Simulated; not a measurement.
Input file:

```yaml
crystal:
  periodic: [false, false, false]
  atoms:
    - {symbol: N, position_ang: [0.000000, -0.424273, 0.975401]}
    - {symbol: S, position_ang: [0.000000, -0.079902, -2.393042]}
    - {symbol: H, position_ang: [0.000000, 0.504176, 1.417641]}
basis:
  gaussian: {orbitals: def2-mTZVP}
magnetization: {spin_polarized: true, initial_magnetization: 0}
correlation: {method: ccsd_t, electrons: outside_noble_gas}
```

```sh
$ dft run in.yaml --threads 1 --pin off --events-out ev --progress --plain --max-ram 2393MiB
```

(1) Roughly how long does this take on 1 thread of Arm Neoverse V2, shared host, and how much host memory?

```
382 factors; integrals over basis functions are off by at most 1.2e-3 eV
mean field evaluation 1: about -12297.1917 eV, gradient 2.9e1 eV
mean field evaluation 2: about -12297.2096 eV, gradient 2.9e1 eV
mean field evaluation 4: about -12300.3813 eV, gradient 2.1e1 eV
mean field evaluation 8: about -12307.3671 eV, gradient 3.6e-1 eV
mean field evaluation 16: about -12307.3702 eV, gradient 1.9e-6 eV
mean field evaluation 32: about -12311.1111 eV, gradient 5.9e-3 eV
mean field evaluation 64: about -12311.1262 eV, gradient 2.5e-9 eV
mean field evaluation 96: about -12311.0579 eV, gradient 6.8e-1 eV
mean field evaluation 128: about -12312.5538 eV, gradient 1.5e-1 eV
mean field evaluation 160: about -12306.3722 eV, gradient 2.0e1 eV
...
mean field evaluation 1248: about -12309.4220 eV, gradient 6.3e-1 eV
mean field evaluation 1280: about -12311.0251 eV, gradient 7.3e-2 eV
mean field evaluation 1312: about -12311.0755 eV, gradient 1.5e-3 eV
mean field evaluation 1344: about -12309.1627 eV, gradient 1.6e1 eV
mean field evaluation 1376: about -12311.0588 eV, gradient 1.5e-1 eV
mean field evaluation 1408: about -12309.0774 eV, gradient 2.3e-1 eV
mean field evaluation 1440: about -12306.4004 eV, gradient 1.6e1 eV
mean field evaluation 1472: about -12306.8477 eV, gradient 1.4e1 eV
mean field evaluation 1504: about -12309.0416 eV, gradient 2.4e-1 eV
mean field -12312.55997257 eV, -452.4782332391 hartree, gradient 9.3e-6 eV, S^2 2.014837; 32 other end points of the search recorded, 0 dependent functions left out
determinant -12312.55997257 eV, -452.4782332391 hartree, with singles and doubles -12318.84991436 eV, -452.7093843365 hartree
determinant -12312.54976610 eV, -452.4778581580 hartree, with singles and doubles -12318.84011941 eV, -452.7090243785 hartree
determinant -12312.45703284 eV, -452.4744502736 hartree, with singles and doubles -12318.75061282 eV, -452.7057350720 hartree
determinant -12311.12623934 eV, -452.4255445145 hartree, with singles and doubles -12317.74579431 eV, -452.6688086729 hartree
determinant -12311.11796598 eV, -452.4252404745 hartree, with singles and doubles -12317.73590257 eV, -452.6684451582 hartree
determinant -12311.07554146 eV, -452.4236814019 hartree, with singles and doubles -12317.71329442 eV, -452.6676143241 hartree
determinant -12311.05976151 eV, -452.4231014995 hartree, with singles and doubles -12317.69617393 eV, -452.6669851577 hartree
determinant -12311.01431074 eV, -452.4214312146 hartree, with singles and doubles -12317.65268235 eV, -452.6653868714 hartree
determinant -12311.00072615 eV, -452.4209319900 hartree, with singles and doubles -12317.64269386 eV, -452.6650198011 hartree
determinant -12309.45223964 eV, -452.3640261604 hartree, with singles and doubles -12316.65554399 eV, -452.6287427126 hartree
determinant -12309.29499539 eV, -452.3582475408 hartree, with singles and doubles -12316.56056758 eV, -452.6252523941 hartree
determinant -12309.11796025 eV, -452.3517416194 hartree, with singles and doubles -12316.12444317 eV, -452.6092251176 hartree
determinant -12309.11779773 eV, -452.3517356471 hartree, with singles and doubles -12316.12440072 eV, -452.6092235574 hartree
determinant -12309.08391207 eV, -452.3504903720 hartree, with singles and doubles -12316.09970918 eV, -452.6083161603 hartree
determinant -12309.07388317 eV, -452.3501218165 hartree, with singles and doubles -12316.09082250 eV, -452.6079895805 hartree
determinant -12309.06730472 eV, -452.3498800630 hartree, with singles and doubles -12316.11253921 eV, -452.6087876549 hartree
determinant -12307.37024166 eV, -452.2875141459 hartree, with singles and doubles -12315.03349536 eV, -452.5691335250 hartree
determinant -12312.55997257 eV, -452.4782332391 hartree, with singles and doubles -12318.85026518 eV, -452.7093972287 hartree
determinant -12312.54976610 eV, -452.4778581580 hartree, with singles and doubles -12318.84048476 eV, -452.7090378049 hartree
determinant -12312.45703284 eV, -452.4744502736 hartree, with singles and doubles -12318.75074299 eV, -452.7057398557 hartree
6 core orbitals not correlated: weight in the atoms' cores, before any rotation towards them, 1.000 or more for the frozen orbitals, at most 0.000 for the correlated occupied ones
reference -12312.55997257 eV, -452.4782332391 hartree; 6, 6 occupied and 32, 32 virtual orbitals, 382 factors
second order -5.26292206 eV of doubles, -0.00000000 eV of singles
cycle   1  -6.29029062 eV  change    2.0e-6 eV  update   7.0e-6
perturbative correction -0.09510464 eV, -0.0034950311 hartree
Total energy: -12318.94536784 eV, -452.7128921870 hartree
```

Results:

(1) 16 s wall and 0.15 GiB.
